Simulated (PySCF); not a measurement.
A run for PySCF: U-B3LYP/6-31G* on SiO, a point of a bond scan (R = 1.211 Å).

```python
from pyscf import gto, scf, dft, mp
from pyscf.data.elements import chemcore

mol = gto.M(
    atom='''
    Si   -0.00000000   -0.00000000   -0.55023826
    O     0.00000000    0.00000000    0.66028592
    ''',
    basis='6-31g*',
    cart=True,
    charge=0, spin=0, verbose=3, max_memory=1800)
mf = dft.UKS(mol, xc='b3lyp')
mf.conv_tol = 1e-8
mf.max_cycle = 100
mf.init_guess_breaksym = True
mf.kernel()
if not mf.converged:
    mf = mf.newton().run(mf.mo_coeff, mf.mo_occ)
for _ in range(4):
    mo, _, stable, _ = mf.stability(return_status=True)
    if stable:
        break
    mf.kernel(mf.make_rdm1(mo, mf.mo_occ))
```

Program output:

```
converged SCF energy = -364.521269133843  <S^2> = 1.1071499e-10  2S+1 = 1
<class 'pyscf.dft.uks.UKS'> wavefunction is stable in the internal stability analysis
```

The run converged.

Cost: about 1.7 core-seconds (a rough figure).
